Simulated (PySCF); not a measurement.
Does the answer move with the share of exact exchange?

Compound: C₄H₅N.
Structure used (PBE0-D3(BJ)/def2-SVP), in Å, numbered top down from 1:
```
atom  x, y, z in Å
N1     2.8098   -0.3133   -0.1403
C2     1.7029   -0.2018    0.1837
C3     0.3261   -0.0624    0.5750
C4    -0.7595   -0.6616   -0.2897
C5    -0.5953    0.8176   -0.2376
H6     0.1732   -0.0840    1.6583
H7    -0.4432   -1.1859   -1.1942
H8    -1.6029   -1.1185    0.2330
H9    -0.1647    1.3217   -1.1057
H10   -1.3218    1.4115    0.3218
```

PySCF, pcSseg-2 basis, density fitting, gas phase, PBE0-D3(BJ)/def2-SVP geometry. One functional is left out:

```
functional  exact exchange (%)  HOMO energy (eV)  LUMO energy (eV)  dipole moment (D)
     B97-D                   0             -7.25             -0.67              4.364
      BLYP                   0             -7.16             -0.74              4.355
      BP86                   0             -7.39             -0.77              4.369
       LDA                   0             -7.50             -0.96              4.436
      OPBE                   0             -7.28             -0.71              4.327
       PBE                   0             -7.31             -0.79              4.352
     B97-2                  21             -8.28              0.07              4.413
      PBE0                  25             -8.56              0.07              4.425
  mPW1PW91                  25             -8.58              0.03              4.423
 BHandHLYP                  50             -9.68              0.68              4.509
```

Q: Predict the row of B3LYP (20 % exact exchange) by straight lines through the other rows, and check it.

A: 
```csv
property,line,computed,computed − line,"B97-2 (21 %), for comparison"
HOMO energy (eV),-8.28,-8.32,-0.04,-8.28
LUMO energy (eV),-0.14,-0.22,-0.08,0.07
dipole moment (D),4.418,4.419,+0.001,4.413
```

Q: Which of these properties follows the share of exact exchange most closely, and which least?

A: Most closely the HOMO energy, least the dipole moment; the correlations over the tabulated rows are HOMO energy -0.994, LUMO energy 0.981, dipole moment 0.855. The HOMO energy moves by -0.479 eV for every 10 %. Functionals with the same share still differ in their other parts: at 0 % BLYP and LDA differ by 0.34 eV in it.

Run times: 11 timed runs behind this (inputs of 10 atoms) needed 35 to 52 s of wall time each (median 39 s), on one thread of Arm Neoverse N1 (where recorded). For example: B97-2/pcSseg-2 NMR shielding, 35 s; B3LYP/pcSseg-2 NMR shielding, 38 s; mPW1PW91/pcSseg-2 NMR shielding, 38 s; B97-D/pcSseg-2 NMR shielding, 49 s; PBE/pcSseg-2 NMR shielding, 50 s; OPBE/pcSseg-2 NMR shielding, 52 s. Each time covers all that its run computed. Some hosts were shared with other jobs.
